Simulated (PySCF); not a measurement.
Predicted microwave data (PySCF 2.14.0, PBE0-D3(BJ)/def2-SVP geometry optimisation, gas phase) for one isomer of C3H4F2:

```
Rotational constants : A = 9560, B = 3828, C = 2782 MHz
Dipole components    : |μa| = 0.03 D, |μb| = 0.45 D, |μc| = 0.00 D
Inertial defect      : -3.21 u·Å²
κ                    : -0.69
```

**Question.** Which structure is it? (One computed conformer of each.)
A. `[F:1]/[CH:2]=[CH:3]\[CH2:4][F:5]` with C2–C3–C4–F5 128°
B. `[CH2:1]=[CH:2][CH:3]([F:4])[F:5]` with C1–C2–C3–F4 -128°
C. `C/C(F)=C\F`
D. `FC1(F)CC1`
E. `[CH2:1]=[C:2]([F:3])[CH2:4][F:5]` with C1–C2–C4–F5 0°

**Answer.** E. It is C=C(F)CF, an asymmetric top, point group Cs. The candidates at the same level (rigid rotor, commonest isotopes):

```json
{"SMILES": "F/C=C\\CF", "A (MHz)": "14105", "B (MHz)": "2629", "C (MHz)": "2386", "μa (D)": "1.09", "μb (D)": "1.13", "μc (D)": "0.93", "Δ (u·Å²)": "-16.29", "point group": "C1", "rotor": "near-prolate asymmetric top"}
{"SMILES": "C=CC(F)F", "A (MHz)": "9000", "B (MHz)": "4207", "C (MHz)": "3116", "μa (D)": "1.49", "μb (D)": "0.63", "μc (D)": "1.16", "Δ (u·Å²)": "-14.07", "point group": "C1", "rotor": "asymmetric top"}
{"SMILES": "C/C(F)=C\\F", "A (MHz)": "9044", "B (MHz)": "3812", "C (MHz)": "2728", "μa (D)": "0.24", "μb (D)": "0.60", "μc (D)": "0.00", "Δ (u·Å²)": "-3.18", "point group": "Cs", "rotor": "asymmetric top"}
{"SMILES": "FC1(F)CC1", "A (MHz)": "7255", "B (MHz)": "5604", "C (MHz)": "4264", "μa (D)": "1.99", "μb (D)": "0.00", "μc (D)": "0.00", "Δ (u·Å²)": "-41.31", "point group": "C2v", "rotor": "asymmetric top"}
{"SMILES": "C=C(F)CF", "A (MHz)": "9560", "B (MHz)": "3828", "C (MHz)": "2782", "μa (D)": "0.03", "μb (D)": "0.45", "μc (D)": "0.00", "Δ (u·Å²)": "-3.21", "point group": "Cs", "rotor": "asymmetric top"}
```

`F/C=C\CF` has A 48 % too high; `FC1(F)CC1` has C 53 % too high; `C=CC(F)F` has C 12 % too high; `C/C(F)=C\F` has A 5 % too low. In the right answer the mirror of this Cs structure is the ab plane, so μc vanishes by symmetry. No structure here is proved a minimum.

Run times: 5 timed runs behind this (PBE0-D3(BJ)/def2-SVP geometry optimisation; inputs of 9 atoms) took 12 to 48 s of wall time each (median 21 s), on one thread of various Arm Neoverse processors (where recorded). Some hosts were shared, so the times are rough.
